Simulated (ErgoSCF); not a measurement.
# A workflow on COP− (SMILES [O-]C#P)

Aim: a single-point energy (CAM-B3LYP/def2-SV(P)), then a single-point energy (CAM-B3LYP/def2-SVP), then a single-point energy (CAM-B3LYP/def2-TZVP), then a single-point energy (CAM-B3LYP/def2-TZVPP) of COP−. 

The results are computed with ErgoSCF 3.8.

## (1) The molecule

COP− has 3 atoms, charge -1, and is taken as a singlet. SMILES: `[O-]C#P`. The shape comes from GFN2-xTB, which is rough for such elements, and wasn't checked as a minimum.

Bond lengths: O1–C2 1.191 Å, C2–P3 1.580 Å. Angles: O1–C2–P3 179.9°.

## (2) The energy at CAM-B3LYP/def2-SV(P) (run 1)

Input file mol.xyz:

```xyz
3

O      0.777240     0.927660     0.529290
C      0.076510     0.090600     0.052160
P     -0.853750    -1.018250    -0.581450
```

Input file job.ego:

```
set_nthreads(1)
scf.convergence_threshold = 1e-06
scf.max_number_of_iterations = 70
scf.output_mulliken_pop = 1
tmpdir = "."
basis = "def2-SV(P)"
charge = -1
spin_polarization = 0
scf.use_diagonalization = 1
molecule "mol.xyz"
run "Camb3lyp"
```

The basis set def2-SV(P) is read from a file made from the Basis Set Exchange's data (not shown).

Run with:

```
$ ergo job.ego
```

Output:

```text
INMA ERGO version 3.8
[... 1 line left out ...]
INMA  convergence_threshold := 1e-06
[... 73 lines left out ...]
INSC nuclearEnergy, energy_2el, energy = 74.376986, 254.196674, -454.417550
[... 62 lines left out ...]
INSC nuclearEnergy, energy_2el, energy = 74.376986, 252.945018, -454.466439
[... 59 lines left out ...]
INSC nuclearEnergy, energy_2el, energy = 74.376986, 252.921965, -454.466474
[... 23 lines left out ...]
INSC SCF: dipole_moment_z [atomic units] =       0.37243855
[... 4 lines left out ...]
INSC Sum of Mulliken atomic charges:      -1.0000000
```

Wall time 8.4 s (1 thread of Arm Neoverse V2, shared host); peak memory 0.26 GiB.

## (3) A single-point energy at CAM-B3LYP/def2-SVP (run 2)

mol.xyz is that of step 2.

Changes to job.ego since step 2:

```diff
@@ -5,3 +5,3 @@
 tmpdir = "."
-basis = "def2-SV(P)"
+basis = "def2-SVP"
 charge = -1
```

The basis set def2-SVP is read from a file made from the Basis Set Exchange's data (not shown).

Run with:

```
$ ergo job.ego
```

Output:

```text
INMA ERGO version 3.8
[... 1 line left out ...]
INMA  convergence_threshold := 1e-06
[... 73 lines left out ...]
INSC nuclearEnergy, energy_2el, energy = 74.376986, 254.196674, -454.417550
[... 62 lines left out ...]
INSC nuclearEnergy, energy_2el, energy = 74.376986, 252.945018, -454.466439
[... 59 lines left out ...]
INSC nuclearEnergy, energy_2el, energy = 74.376986, 252.921965, -454.466474
[... 23 lines left out ...]
INSC SCF: dipole_moment_z [atomic units] =       0.37243855
[... 4 lines left out ...]
INSC Sum of Mulliken atomic charges:      -1.0000000
```

It took 8.4 s on 1 thread of Arm Neoverse V2, shared host; peak memory 0.26 GiB.

Run 3 isn't shown in full; the table further down has it.

## (4) The energy at CAM-B3LYP/def2-TZVPP (run 4)

mol.xyz is that of step 3.

Changes to job.ego since step 3:

```diff
@@ -5,3 +5,3 @@
 tmpdir = "."
-basis = "def2-SVP"
+basis = "def2-TZVPP"
 charge = -1
```

The basis set def2-TZVPP is read from a file made from the Basis Set Exchange's data (not shown).

Run with:

```
$ ergo job.ego
```

Output:

```text
INMA ERGO version 3.8
[... 24 lines left out ...]
INSC nuclearEnergy, energy_2el, energy = 74.376986, 167.011091, -154.761374
[... 49 lines left out ...]
INSC nuclearEnergy, energy_2el, energy = 74.376986, 254.067489, -454.479073
[... 53 lines left out ...]
INSC nuclearEnergy, energy_2el, energy = 74.376986, 252.581219, -454.734860
[... 54 lines left out ...]
INSC nuclearEnergy, energy_2el, energy = 74.376986, 252.581453, -454.734860
[... 15 lines left out ...]
INSC SCF: dipole_moment_z [atomic units] =       0.36161486
[... 4 lines left out ...]
INSC Sum of Mulliken atomic charges:      -1.0000000
```

Wall time 2.9 min (1 thread of Arm Neoverse V2, shared host); peak memory 0.27 GiB.

## (5) The series

| run | level | energy (Eh) | wall time |
| --- | --- | --- | --- |
| 1 | CAM-B3LYP/def2-SV(P) | -454.466474 | 8.4 s |
| 2 | CAM-B3LYP/def2-SVP | -454.466474 | 8.4 s |
| 3 | CAM-B3LYP/def2-TZVP | -454.734782 | 2.5 min |
| 4 | CAM-B3LYP/def2-TZVPP | -454.734860 | 2.9 min |

## (6) Outcome

```
                                 quantity          value
run 4, CAM-B3LYP/def2-TZVPP: total energy  -454.73486 Eh
```

All runs together took 5.6 min, the longest 2.9 min.
